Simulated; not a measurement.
Species: CH$_{5}$BNO$_{2}$, charge 0, multiplicity 2. SMILES: OB(O)N[CH2]
Structure (B3LYP-D3(BJ)/def2-TZVP minimum search):
```xyz
10

C      1.8460    -0.7063     0.3859
N      0.9293     0.3086     0.1974
B     -0.4662     0.1873    -0.0935
O     -1.1195    -1.0178    -0.1831
O     -1.1694     1.3486    -0.2906
H      1.5961    -1.7044     0.0605
H      2.8742    -0.4512     0.5800
H      1.2822     1.2454     0.3184
H     -0.5873    -1.7820     0.0534
H     -2.1036     1.1866    -0.4523
```
Charge 0, spin multiplicity 2.

Wanted: enthalpy of formation at 298 K, in kcal/mol. Terms: non-relativistic; no spin-orbit coupling; open shells spin-unrestricted; valence correlation only; no dispersion term unless named. Basis-set limits of correlation are two-point, X^-3; Hartree-Fock from the larger set. Ab initio and DFT rows: single points at B3LYP-D3(BJ) geometries, with unscaled harmonic terms from B3LYP/6-31G* at its own minima, enthalpies of formation by atomisation with measured atoms.

```
species      coefficient  E at B3LYP/STO-3G, Eh  E at B3LYP/def2-TZVPD, Eh  H(298 K) - E, kcal/mol
-----------  -----------  ------------------------------  ----------------------------------  ----------------------
[CH2]NB(O)O           +1                      -267.60132                          -271.38413                   51.68
B atom                -1                       -24.28154                           -24.66397                       -
C atom                -1                       -37.35240                           -37.85953                       -
H atom                -5                        -0.46753                            -0.50215                       -
N atom                -1                       -53.88620                           -54.60405                       -
O atom                -2                       -74.03486                           -75.09698                       -
```

The atoms take no thermal term, since their enthalpies of formation at 0 K are used: the result is the sum of coefficient times E, plus the molecule's thermal term, plus number times (enthalpy of formation minus H(298) - H(0)) over the atoms. Measured values of the atoms (G2/97 table in ASE), kcal/mol:

```tsv
atom	number	enthalpy of formation of the gas at 0 K	H(298) - H(0) of the element's standard state
B	1	136.20	0.29
C	1	169.98	0.25
H	5	51.63	1.01
N	1	112.53	1.04
O	2	58.99	1.04
```

Coupled cluster is a level with limits of its own, used here on species with T1 under 0.025 (0.045 for open shells) and stable references: CCSD(T)/CBS(cc-pVTZ,cc-pVQZ). Value to compare with, CCSD(T)/CBS(cc-pVTZ,cc-pVQZ): -137.4 kcal/mol. 1 Eh = 627.5095 kcal/mol.

Q: Work the quantity out at each level, and compare with CCSD(T)/CBS(cc-pVTZ,cc-pVQZ).

A: 
- B3LYP/STO-3G: the sum of coefficient times E is -1.67381 Eh, or -1050.33 kcal/mol; the thermal terms add 51.68; the atoms' measured terms add 786.13. Result: -212.5 kcal/mol. Its difference against CCSD(T)/CBS(cc-pVTZ,cc-pVQZ) is -75.1 kcal/mol.
- B3LYP/def2-TZVPD: the sum of coefficient times E is -1.55187 Eh, or -973.81 kcal/mol; the thermal terms add 51.68; the atoms' measured terms add 786.13. Result: -136.0 kcal/mol. Its difference against CCSD(T)/CBS(cc-pVTZ,cc-pVQZ) is 1.4 kcal/mol.
